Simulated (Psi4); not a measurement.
**BH6P (SMILES [BH3-][PH3+]) at B3LYP/def2-TZVP (density fitting, sweep point 2)**

Wanted: the energy of BH6P. 

Program for the calculation: Psi4 1.11.

### Step 1. The structure to begin with

BH6P: 8 atoms, total charge 0, spin state singlet. As SMILES, `[BH3-][PH3+]`. The shape is that of a PBE0-D4/def2-TZVP optimisation.

Bond lengths: B1–P2 1.910 Å, B1–H3 1.209 Å, B1–H4 1.209 Å, B1–H5 1.209 Å, P2–H6 1.408 Å, P2–H7 1.409 Å, P2–H8 1.408 Å. Some angles: B1–P2–H6 118.0°, B1–P2–H7 118.1°, B1–P2–H8 118.0°, P2–B1–H3 103.8°, P2–B1–H4 103.8°, P2–B1–H5 103.8°, H6–P2–H7 99.7°, H6–P2–H8 99.7°, H7–P2–H8 99.7°, H3–B1–H4 114.5°.

### Step 2. A single-point energy at B3LYP/def2-TZVP (density fitting, sweep point 2)

The input, bh6p.py:

```python
import psi4

psi4.set_memory('1600 MB')
psi4.set_num_threads(1)
psi4.core.set_output_file('psi4.out', False)

mol = psi4.geometry("""
0 1
B     -0.556100     0.227200    -0.914000
P      0.433900    -0.181600     0.667700
H     -1.693400     0.343100    -0.520100
H     -0.367800    -0.730200    -1.628000
H     -0.055500     1.254200    -1.309900
H      0.418800     0.755700     1.718800
H      1.823100    -0.380300     0.547100
H      0.089200    -1.345200     1.382600
symmetry c1
""")

psi4.set_options({
    'basis': 'def2-TZVP',
    'reference': 'rks',
    'scf_type': 'df',
    'soscf': True,
})

e, wfn = psi4.energy("b3lyp", return_wfn=True)
print(f'total energy {e:.8f} hartree = {e * 27.211386:.5f} eV')
```

Started as:

```sh
$ python bh6p.py
```

psi4.out:

```text
=> Loading Basis Set <=

    Name: DEF2-TZVP
    Role: ORBITAL
    Keyword: BASIS

         ---------------------------------------------------------
                                   SCF
                              RKS Reference
                        1 Threads,   1525 MiB Core
         ---------------------------------------------------------

  ==> Geometry <==

    Molecular point group: c1
    Full point group: C1

    Geometry (in Angstrom), charge = 0, multiplicity = 1:

       Center              X                  Y                   Z               Mass
    ------------   -----------------  -----------------  -----------------  -----------------
         B           -0.712946045272     0.294387662975    -1.139081459616    11.009305360000
         P            0.277053954728    -0.114412337025     0.442618540384    30.973761998420
         H           -1.850246045272     0.410287662975    -0.745181459616     1.007825032230
         H           -0.524646045272    -0.663012337025    -1.853081459616     1.007825032230
         H           -0.212346045272     1.321387662975    -1.534981459616     1.007825032230
         H            0.261953954728     0.822887662975     1.493718540384     1.007825032230
         H            1.666253954728    -0.313112337025     0.322018540384     1.007825032230
         H           -0.067646045272    -1.278012337025     1.157518540384     1.007825032230

  Running in c1 symmetry.

  Rotational constants: A =      1.90682  B =      0.36014  C =      0.36014 [cm^-1]
  Rotational constants: A =  57165.03458  B =  10796.71002  C =  10796.69711 [MHz]
  Nuclear repulsion =   59.544517156228110

  Charge       = 0
  Multiplicity = 1
  Electrons    = 26
  Nalpha       = 13
  Nbeta        = 13

  ==> Algorithm <==

  SCF Algorithm Type is DF.
  DIIS enabled.
  MOM disabled.
  Fractional occupation disabled.
  Guess Type is SAD.
  Energy threshold   = 1.00e-06
  Density threshold  = 1.00e-06
  Integral threshold = 1.00e-12

  ==> Primary Basis <==

  Basis Set: DEF2-TZVP
    Blend: DEF2-TZVP
    Number of shells: 48
    Number of basis functions: 104
    Number of Cartesian functions: 114
    Spherical Harmonics?: true
    Max angular momentum: 3

  ==> DFT Potential <==

   => LibXC <=

    Version 7.1.2

   => Composite Functional: B3LYP <=

    B3LYP Hyb-GGA Exchange-Correlation Functional

    Deriv               =              1
    GGA                 =           TRUE
    Meta                =          FALSE

    Exchange Hybrid     =           TRUE
    MP2 Hybrid          =          FALSE

   => Exchange Functionals <=

    0.0800   Slater exchange
    0.7200         Becke 88

   => Exact (HF) Exchange <=

    0.2000               HF

   => Correlation Functionals <=

    0.1900   Vosko, Wilk & Nusair (VWN5_RPA)
    0.8100   Lee, Yang & Parr

   => LibXC Density Thresholds  <==

    XC_HYB_GGA_XC_B3LYP:  1.00E-15

   => Molecular Quadrature <=

    Radial Scheme          =       TREUTLER
    Pruning Scheme         =           NONE
    Nuclear Scheme         =       TREUTLER

    Blocking Scheme        =         OCTREE
    BS radius alpha        =              1
    Pruning alpha          =              1
    Radial Points          =             75
    Spherical Points       =            302
    Total Points           =         174022
    Total Blocks           =           1357
    Max Points             =            255
    Max Functions          =            104
    Weights Tolerance      =       1.00E-15

   => Loading Basis Set <=

    Name: (DEF2-TZVP AUX)
    Role: JKFIT
    Keyword: DF_BASIS_SCF

  ==> Integral Setup <==

  DFHelper Memory: AOs need 0.028 GiB; user supplied 0.660 GiB.
  SCF_SUBTYPE=INCORE selected. In-core MEM_DF algorithm will be used.
  Using in-core AOs.

  ==> MemDFJK: Density-Fitted J/K Matrices <==

    J tasked:                   Yes
    K tasked:                   Yes
    wK tasked:                   No
    Memory [MiB]:               676
    Algorithm:                 Core
    Schwarz Cutoff:           1E-12
    Mask sparsity (%):       0.2034
    Fitting Condition:        1E-10

   => Auxiliary Basis Set <=

  Basis Set: (DEF2-TZVP AUX)
    Blend: DEF2-UNIVERSAL-JKFIT
    Number of shells: 99
    Number of basis functions: 311
    Number of Cartesian functions: 364
    Spherical Harmonics?: true
    Max angular momentum: 4

  Cached 100.0% of DFT collocation blocks in 0.457 [GiB].

  Minimum eigenvalue in the overlap matrix is 1.2204655120E-03.
  Reciprocal condition number of the overlap matrix is 1.8328200729E-04.
    Using symmetric orthogonalization.

  ==> Pre-Iterations <==

  SCF Guess: Superposition of Atomic Densities via on-the-fly atomic UHF (no occupation information).

   -------------------------
    Irrep   Nso     Nmo
   -------------------------
     A        104     104
   -------------------------
    Total     104     104
   -------------------------

  ==> Iterations <==

                           Total Energy        Delta E     RMS |[F,P]|

   @DF-RKS iter SAD:  -369.42581061359385   -3.69426e+02   0.00000e+00
   @DF-RKS iter   1:  -369.58240605608404   -1.56595e-01   6.34245e-03 DIIS/ADIIS
   @DF-RKS iter   2:  -369.51489170739967    6.75143e-02   6.21218e-03 DIIS/ADIIS
   @DF-RKS iter   3:  -369.83304632949290   -3.18155e-01   6.73404e-04 SOKS, nmicro=5
   @DF-RKS iter   4:  -369.83628188933477   -3.23556e-03   1.02566e-05 SOKS, nmicro=5
   @DF-RKS iter   5:  -369.83628354949172   -1.66016e-06   6.74434e-08 SOKS, nmicro=5
   @DF-RKS iter   6:  -369.83628354952066   -2.89333e-11   5.84327e-10 SOKS, nmicro=conv
  Energy and wave function converged.

  ==> Post-Iterations <==

   Electrons on quadrature grid:
      Ntotal   =   25.9999955435 ; deviation = -4.456e-06

    Orbital Energies [Eh]
    ---------------------

    Doubly Occupied:

       1A    -77.113512     2A     -6.682379     3A     -6.600930
       4A     -4.761996     5A     -4.761996     6A     -4.758283
       7A     -0.706754     8A     -0.507490     9A     -0.443037
      10A     -0.443018    11A     -0.323344    12A     -0.309913
      13A     -0.309905

    Virtual:

      14A      0.003607    15A      0.007551    16A      0.007551
      17A      0.041757    18A      0.099837    19A      0.099842
      20A      0.116343    21A      0.125195    22A      0.140330
      23A      0.140338    24A      0.180645    25A      0.180648
      26A      0.246089    27A      0.273096    28A      0.273134
      29A      0.278810    30A      0.337298    31A      0.337305
      32A      0.404551    33A      0.461866    34A      0.461884
      35A      0.475675    36A      0.540405    37A      0.540432
      38A      0.557329    39A      0.616363    40A      0.616404
      41A      0.669186    42A      0.708713    43A      0.795651
      44A      0.795691    45A      0.811928    46A      0.984821
      47A      0.984969    48A      1.067731    49A      1.072076
      50A      1.125623    51A      1.125640    52A      1.220169
      53A      1.220216    54A      1.261263    55A      1.310427
      56A      1.310483    57A      1.337550    58A      1.383831
      59A      1.496112    60A      1.496157    61A      1.581967
      62A      1.600746    63A      1.600819    64A      1.688313
      65A      1.688389    66A      1.764493    67A      1.787830
      68A      1.787887    69A      1.855123    70A      1.858357
      71A      1.858569    72A      1.910603    73A      1.910637
      74A      1.923900    75A      1.957530    76A      2.088498
      77A      2.088555    78A      2.171233    79A      2.190062
      80A      2.190075    81A      2.301459    82A      2.403491
      83A      2.403596    84A      2.419696    85A      2.419761
      86A      2.532195    87A      2.640682    88A      2.661246
      89A      2.661401    90A      2.702719    91A      2.747491
      92A      2.822269    93A      2.822306    94A      2.925128
      95A      3.063502    96A      3.063548    97A      3.098364
      98A      3.098606    99A      3.277651   100A      7.283428
     101A      7.283453   102A      7.649516   103A     14.500756
     104A     14.764500

    Final Occupation by Irrep:
              A
    DOCC [    13 ]
    NA   [    13 ]
    NB   [    13 ]

  @DF-RKS Final Energy:  -369.83628354952066

   => Energetics <=

    Nuclear Repulsion Energy =             59.5445171562281104
    One-Electron Energy =                -626.2993873065839807
    Two-Electron Energy =                 220.7684976112971356
    DFT Exchange-Correlation Energy =     -23.8499110104619341
    Empirical Dispersion Energy =           0.0000000000000000
    VV10 Nonlocal Energy =                  0.0000000000000000
    Total Energy =                       -369.8362835495206582

Computation Completed

Properties will be evaluated at   0.000000,   0.000000,   0.000000 [a0]

Properties computed using the SCF density matrix

 Multipole Moments:

 ------------------------------------------------------------------------------------
     Multipole            Electronic (a.u.)      Nuclear  (a.u.)        Total (a.u.)
 ------------------------------------------------------------------------------------

 L = 1.  Multiply by 2.5417464519 to convert [e a0] to [Debye]
 Dipole X            :          1.0686782           -0.2562415            0.8124366
 Dipole Y            :         -0.4416544            0.1061634           -0.3354910
 Dipole Z            :          1.7064197           -0.4084037            1.2980160
 Magnitude           :                                                    1.5676266

 ------------------------------------------------------------------------------------

	total time  =         11 seconds =       0.18 minutes
```

The script printed:

```text
total energy -369.83628355 hartree = -10063.75787 eV
```

Run time: 12 s. Hardware: 1 thread of Intel Xeon 6975P-C (Granite Rapids), shared host; peak memory 0.71 GiB.

### Step 3. What came out

Level: B3LYP/def2-TZVP (density fitting, sweep point 2).

| quantity | value |
| --- | --- |
| total energy | -369.83628 Eh |
| dipole moment | 3.98 D |
| HOMO energy | -8.43 eV |
| LUMO energy | 0.10 eV |
| HOMO–LUMO gap | 8.53 eV |
